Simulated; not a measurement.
Born–Oppenheimer molecular dynamics of C5H9N (15 atoms, charge 0, multiplicity 1). It goes on from the last frame of an earlier run, with new velocities.

Method: RKS PBE0-D4/STO-3G.

```
ensemble        : NVT, Nosé–Hoover chain
time step       : 0.5 fs
steps asked     : 296
set temperature : 700 K
thermostat      : time constant 100 fs, chain length 5
seed            : 772220
```

First frame:

```xyz
15
Properties=species:S:1:pos:R:3
C -1.857 -1.475 0.980
C -0.983 -1.010 0.301
N -0.087 -0.383 -0.551
C 0.838 -1.362 -1.078
C 0.703 0.799 0.047
C -0.279 1.938 0.588
H -2.591 -1.987 1.654
H 0.349 -2.360 -1.323
H 1.558 -1.550 -0.260
H 1.354 -0.866 -1.901
H 1.386 1.144 -0.798
H 1.486 0.346 0.804
H -0.547 1.918 1.656
H 0.099 2.934 0.397
H -1.274 1.954 0.186
```

(1) How far do the bonds stretch over the last three quarters of this one trajectory? (Pairs bonded in most of those frames.)

## Answers

(1) 
```json
{"bond": "C1–C2", "mean (Å)": "1.208", "spread (Å)": "0.034", "shortest": "1.14", "longest": "1.26"}
{"bond": "C1–H7", "mean (Å)": "1.090", "spread (Å)": "0.067", "shortest": "0.97", "longest": "1.20"}
{"bond": "C2–N3", "mean (Å)": "1.387", "spread (Å)": "0.041", "shortest": "1.32", "longest": "1.50"}
{"bond": "N3–C4", "mean (Å)": "1.499", "spread (Å)": "0.041", "shortest": "1.43", "longest": "1.58"}
{"bond": "N3–C5", "mean (Å)": "1.503", "spread (Å)": "0.029", "shortest": "1.44", "longest": "1.55"}
{"bond": "C4–H8", "mean (Å)": "1.107", "spread (Å)": "0.041", "shortest": "1.01", "longest": "1.20"}
{"bond": "C4–H9", "mean (Å)": "1.110", "spread (Å)": "0.030", "shortest": "1.05", "longest": "1.17"}
{"bond": "C4–H10", "mean (Å)": "1.109", "spread (Å)": "0.042", "shortest": "1.04", "longest": "1.18"}
{"bond": "C5–C6", "mean (Å)": "1.557", "spread (Å)": "0.044", "shortest": "1.45", "longest": "1.64"}
{"bond": "C5–H11", "mean (Å)": "1.107", "spread (Å)": "0.026", "shortest": "1.05", "longest": "1.17"}
{"bond": "C5–H12", "mean (Å)": "1.116", "spread (Å)": "0.050", "shortest": "1.04", "longest": "1.20"}
{"bond": "C6–H13", "mean (Å)": "1.103", "spread (Å)": "0.034", "shortest": "1.04", "longest": "1.16"}
{"bond": "C6–H14", "mean (Å)": "1.103", "spread (Å)": "0.022", "shortest": "1.05", "longest": "1.16"}
{"bond": "C6–H15", "mean (Å)": "1.101", "spread (Å)": "0.023", "shortest": "1.04", "longest": "1.16"}
```

Mean temperature of the second half: 670 K. The conserved energy stayed within 0.65 meV per atom of its start (net change 0.31 meV per atom), so the integration is sound. A run of 0.15 ps of so small a system gives no equilibrium averages. Limits of this set-up: minimal basis.

The run took 15 min on 1 thread of Intel(R) Xeon(R) Platinum 8259CL CPU @ 2.50GHz (Skylake/Cascade Lake), on a shared host, peak memory 0.12 GiB.
